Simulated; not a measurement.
# B2PLYP/6-31G(d) (spherical functions) run of C6H12 (4-methyl-1-pentene)

Aim: the vertical ionisation energy of C6H12 (4-methyl-1-pentene) at B2PLYP/6-31G* (spherical functions), from 2 runs. 

The results are computed with an electronic-structure code.

23 further runs of the same task are left out: 23 set aside as unsound or not needed. Runs told in other sessions of the task aren't counted.

## Step 1: The structure to begin with

The species is C6H12 (18 atoms), meant as a singlet with charge 0. SMILES: `C=CCC(C)C`. The shape is that of a PBE0-D4/def2-TZVP optimisation. This is one conformer, not always the lowest.

Some bond lengths: C1–C2 1.326 Å, C2–C3 1.492 Å, C3–C4 1.537 Å, C4–C5 1.522 Å, C4–C6 1.521 Å, C1–H7 1.086 Å, C1–H8 1.084 Å, C2–H9 1.088 Å, C3–H10 1.097 Å, C3–H11 1.095 Å, C4–H12 1.097 Å, C5–H13 1.093 Å, C5–H14 1.094 Å, C5–H15 1.093 Å, C6–H16 1.093 Å, C6–H17 1.093 Å. Some angles: C1–C2–C3 124.9°, C2–C3–C4 114.6°, C3–C4–C5 112.2°, C3–C4–C6 111.5°, C5–C4–C6 111.1°, C1–C2–H9 118.5°, C3–C2–H9 116.6°, C2–C1–H7 121.3°, C2–C1–H8 121.7°, C2–C3–H10 108.9°.

## Step 2: A single-point energy at B2PLYP/6-31G(d) (spherical functions)

The input, input.yaml:

```yaml
crystal:
  periodic: [false, false, false]
  atoms:
    - {symbol: C, position_ang: [-0.598400, 0.083620, 2.505530]}
    - {symbol: C, position_ang: [0.304460, -0.007190, 1.538850]}
    - {symbol: C, position_ang: [0.262040, -0.993910, 0.419860]}
    - {symbol: C, position_ang: [0.104050, -0.372110, -0.976910]}
    - {symbol: C, position_ang: [1.264560, 0.546320, -1.333350]}
    - {symbol: C, position_ang: [-1.228550, 0.346760, -1.120500]}
    - {symbol: H, position_ang: [-1.455280, -0.582660, 2.542650]}
    - {symbol: H, position_ang: [-0.514230, 0.820320, 3.296260]}
    - {symbol: H, position_ang: [1.147120, 0.681370, 1.548820]}
    - {symbol: H, position_ang: [1.189020, -1.581000, 0.429080]}
    - {symbol: H, position_ang: [-0.559950, -1.696410, 0.592100]}
    - {symbol: H, position_ang: [0.114000, -1.209600, -1.685410]}
    - {symbol: H, position_ang: [1.275490, 1.437960, -0.700570]}
    - {symbol: H, position_ang: [2.226990, 0.040120, -1.217930]}
    - {symbol: H, position_ang: [1.186800, 0.884930, -2.369440]}
    - {symbol: H, position_ang: [-1.295770, 1.188000, -0.425420]}
    - {symbol: H, position_ang: [-2.066780, -0.322850, -0.909900]}
    - {symbol: H, position_ang: [-1.355550, 0.736340, -2.133740]}
basis:
  gaussian:
    orbitals: 6-31G_st_-spherical.json
total_charge: 0
hamiltonian:
  xc: {name: B2PLYP}
correlation:
  frozen_orbitals: {C: 1, H: 0}
accuracy: high
output: {orbitals: {seedname: orbitals}}
```

The basis set 6-31G* is read from a file made from the Basis Set Exchange's data (not shown).

Run with:

```console
$ dft run input.yaml --threads 1 --pin off --max-ram 3480MiB --events-out events.jsonl --progress --plain --runs-dir runs
```

Output:

```text
Warning: RAYON_NUM_THREADS=1 ignored (pool sized by the plan → 1); use --threads N
Functional definition: B2PLYP
  name "B2PLYP"
  parameter a = 0.53
  parameter c = 0.27
  exchange = (1 - a)*b88_x + a*exact_x
  correlation = (1 - c)*lyp_c + c*(mp2_os + mp2_ss)
2832 factors; integrals over basis functions are off by at most 3.2e-9 eV
mean field evaluation 1: about -6396.8659 eV, gradient 4.5e1 eV
mean field evaluation 2: about -6396.8589 eV, gradient 4.5e1 eV
mean field evaluation 4: about -6401.9680 eV, gradient 3.3e0 eV
mean field evaluation 8: about -6401.9943 eV, gradient 7.7e-2 eV
mean field evaluation 16: about -6401.9943 eV, gradient 4.4e-6 eV
mean field -6401.99430613 eV, -235.2689513225 hartree, gradient 1.4e-8 eV, S^2 0.000000; 0 other end points of the search recorded, 0 dependent functions left out
6 core orbitals not correlated: weight in the atoms' cores, before any rotation towards them, 1.000 or more for the frozen orbitals, at most 0.000 for the correlated occupied ones
reference -6401.99433236 eV, -235.2689522865 hartree; 18, 18 occupied and 84, 84 virtual orbitals, 2832 factors
second order -25.77386064 eV of doubles, -0.00000000 eV of singles
Total energy: -6408.95327473 eV, -235.5246887018 hartree
```

Run time: 19 s. Hardware: 1 thread of Arm Neoverse V2, shared host; peak memory 0.47 GiB.

## Step 3: The doublet cation, same level

The input, job.yaml:

```yaml
crystal:
  periodic: [false, false, false]
  atoms:
    - symbol: C
      position_ang: [-0.598400, 0.083620, 2.505530]
    - symbol: C
      position_ang: [0.304460, -0.007190, 1.538850]
    - symbol: C
      position_ang: [0.262040, -0.993910, 0.419860]
    - symbol: C
      position_ang: [0.104050, -0.372110, -0.976910]
    - symbol: C
      position_ang: [1.264560, 0.546320, -1.333350]
    - symbol: C
      position_ang: [-1.228550, 0.346760, -1.120500]
    - symbol: H
      position_ang: [-1.455280, -0.582660, 2.542650]
    - symbol: H
      position_ang: [-0.514230, 0.820320, 3.296260]
    - symbol: H
      position_ang: [1.147120, 0.681370, 1.548820]
    - symbol: H
      position_ang: [1.189020, -1.581000, 0.429080]
    - symbol: H
      position_ang: [-0.559950, -1.696410, 0.592100]
    - symbol: H
      position_ang: [0.114000, -1.209600, -1.685410]
    - symbol: H
      position_ang: [1.275490, 1.437960, -0.700570]
    - symbol: H
      position_ang: [2.226990, 0.040120, -1.217930]
    - symbol: H
      position_ang: [1.186800, 0.884930, -2.369440]
    - symbol: H
      position_ang: [-1.295770, 1.188000, -0.425420]
    - symbol: H
      position_ang: [-2.066780, -0.322850, -0.909900]
    - symbol: H
      position_ang: [-1.355550, 0.736340, -2.133740]
basis:
  gaussian:
    orbitals: 6-31G_st_-spherical.json
total_charge: 1
magnetization:
  spin_polarized: true
  initial_magnetization: 1
hamiltonian:
  xc: {name: B2PLYP}
correlation:
  frozen_orbitals: {C: 1, H: 0}
accuracy: high
output: {orbitals: {seedname: orbitals}}
```

The basis set 6-31G* is read from a file made from the Basis Set Exchange's data (not shown).

Run with:

```console
$ dft run job.yaml --threads 1 --pin off --max-ram 3480MiB --events-out events.jsonl --progress --plain --runs-dir runs
```

Output (excerpt; [...] marks lines left out):

```text
Warning: RAYON_NUM_THREADS=1 ignored (pool sized by the plan → 1); use --threads N
Functional definition: B2PLYP
  name "B2PLYP"
[...]
2832 factors; integrals over basis functions are off by at most 3.2e-9 eV
[...]
mean field -6393.09173628 eV, -234.9417879151 hartree, gradient 6.0e-8 eV, S^2 0.753388; 0 other end points of the search recorded, 0 dependent functions left out
6 core orbitals not correlated: weight in the atoms' cores, before any rotation towards them, 1.000 or more for the frozen orbitals, at most 0.000 for the correlated occupied ones
reference -6393.09176192 eV, -234.9417888575 hartree; 18, 17 occupied and 84, 85 virtual orbitals, 2832 factors
second order -24.41446623 eV of doubles, -0.00000000 eV of singles
Total energy: -6399.68366781 eV, -235.1840369305 hartree
```

Wall time 28 s (1 thread of Arm Neoverse V2, shared host); peak memory 0.66 GiB.

## Step 4: Summary of results

At B2PLYP/6-31G* (spherical functions), 6 core orbitals frozen:

| quantity | value |
| --- | --- |
| singlet C6H12: total energy | -235.52469 Eh |
| singlet C6H12: HOMO energy (SCF part's orbitals) | -7.98 eV |
| singlet C6H12: LUMO energy (SCF part's orbitals) | 2.45 eV |
| singlet C6H12: HOMO–LUMO gap (SCF part's orbitals) | 10.43 eV |
| doublet cation: total energy | -235.18404 Eh |
| doublet cation: HOMO energy (SCF part's orbitals) (highest over α and β) | -14.88 eV |
| doublet cation: LUMO energy (SCF part's orbitals) (lowest over α and β) | -9.84 eV |
| doublet cation: ⟨S²⟩ | 0.753 |
| vertical ionisation energy (to the doublet cation) | 9.270 eV |

**Reading.** Removing an electron at fixed nuclei costs 9.27 eV (214 kcal/mol). −ε(HOMO) before ionisation, 7.98 eV, is 1.29 eV below this ionisation energy.
